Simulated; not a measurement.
Job for the program: U-r2SCAN/def2-TZVPP on CH2 (SMILES [CH2]), 2S+1 = 3, a spin state set in the input, which need not be the lowest, at the other state's geometry.

Input:
```yaml
crystal:
  periodic: [false, false, false]
  atoms:
    - {symbol: C, position_ang: [-0.00073440, 0.17502668, 0.00000000]}
    - {symbol: H, position_ang: [-0.86001445, -0.52869783, 0.00000000]}
    - {symbol: H, position_ang: [0.86442082, -0.52146225, 0.00000000]}
basis:
  gaussian:
    orbitals: def2-TZVPP
hamiltonian:
  xc: {name: r2SCAN}
magnetization: {spin_polarized: true, initial_magnetization: 2}
```

Output:

```
Functional definition: r2SCAN
[...]
integrals: 0.01 GiB planned
298 factors; their error is unknown
mean field: 0.12 GiB planned
mean field evaluation 1: about -1063.1598 eV, gradient 1.8e1 eV
mean field evaluation 2: about -1063.4175 eV, gradient 1.6e1 eV
mean field evaluation 4: about -1064.7597 eV, gradient 4.8e-1 eV
mean field evaluation 8: about -1064.7559 eV, gradient 5.6e-3 eV
mean field -1064.75588138 eV, -39.1290569233 hartree, gradient 2.6e-5 eV, S^2 2.007437; 0 other end points of the search recorded, 0 dependent functions left out
reference -1064.75589073 eV, -39.1290572670 hartree; 5, 3 occupied and 54, 56 virtual orbitals, 298 factors
Total energy: -1064.75589073 eV, -39.1290572670 hartree
```

The run converged.

Cost: roughly 1.3 core-seconds.
